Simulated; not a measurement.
SnS (Pnma, No. 62) was calculated with r²SCAN (plane waves, PAW).

Settings: plane-wave cutoff 560 eV, 4×8×8 k mesh (along the axes of the cell as run), Fermi–Dirac smearing 0.01 eV, scalar-relativistic PAW data made under PBE.

Computed at the level's own relaxed cell.

Question: Give the computed band gap and bulk modulus.

Answer: 
* **band gap**: 1.26 eV (on the SCF k mesh)
* **bulk modulus**: 22.7 GPa

Note: for a layered or molecular solid the relaxed cell lies over 5 % above the published volume, where the minimum can be shallow; the cell comes from a level without a dispersion term, which matters for the spacing of layers, chains or molecules; the relaxation could not lower the start's symmetry, so the cell can be a saddle point above a distorted one; the bulk modulus is −V dP/dV from two relaxed cells at ±2 % in volume; the volume lies 5 % above that of the published cell.

Spin–orbit coupling is not included.

Static lattice: no zero-point or thermal effects.

The result took very roughly 13 core-minutes.
